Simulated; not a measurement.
A made-up structure of C2H3S2 (charge +1), singlet:

```json
{"atom": "S1", "x (Å)": "-1.7432", "y (Å)": "0.8490", "z (Å)": "-0.5510"}
{"atom": "C2", "x (Å)": "-0.3168", "y (Å)": "0.3802", "z (Å)": "0.2832"}
{"atom": "C3", "x (Å)": "0.4715", "y (Å)": "-0.6208", "z (Å)": "0.0118"}
{"atom": "S4", "x (Å)": "1.2980", "y (Å)": "-1.9588", "z (Å)": "-0.1203"}
{"atom": "H5", "x (Å)": "-1.9842", "y (Å)": "1.9152", "z (Å)": "0.2309"}
{"atom": "H6", "x (Å)": "1.0195", "y (Å)": "-0.6205", "z (Å)": "0.9192"}
{"atom": "H7", "x (Å)": "2.2685", "y (Å)": "-1.5502", "z (Å)": "-0.9893"}
```

It is relaxed with PBE-D4/def2-SVP and then PBE0-D4/def2-TZVP. Atoms count as bonded within 1.22 times the sum of their covalent radii (H–H: 0.88 Å). The end point is not checked to be a true minimum.

Question: Does its bonding change? (Judge from chemistry; the calculation decides.)

Answer: The calculation gives: No: no bond forms or breaks.

Where it ends: The first stage lowers the energy by 3.38 eV in 13 steps. It ends as C₂H₃S₂ ([SH][C][CH][SH]), total charge +1:
| atom | x (Å) | y (Å) | z (Å) |
| --- | --- | --- | --- |
| S1 | -1.7012 | 0.7117 | -0.4532 |
| C2 | -0.4106 | 0.0003 | 0.1143 |
| C3 | 0.5274 | -0.7798 | 0.5686 |
| S4 | 1.8493 | -1.5117 | -0.2417 |
| H5 | -1.3069 | 2.0161 | -0.3700 |
| H6 | 0.4901 | -0.9885 | 1.6423 |
| H7 | 1.5651 | -1.0540 | -1.4759 |

Labels in which every atom is bracketed show which atoms are joined, not bond orders.

For scale, one of the runs: PBE0-D4/def2-TZVP relaxation, 154 basis functions, launched by `dft run in.yaml --threads 2 --pin off --events-out ev --progress --plain --max-ram 4352MiB`. The run took about 37 s on 2 CPU threads of an Arm Neoverse V2 (shared host).
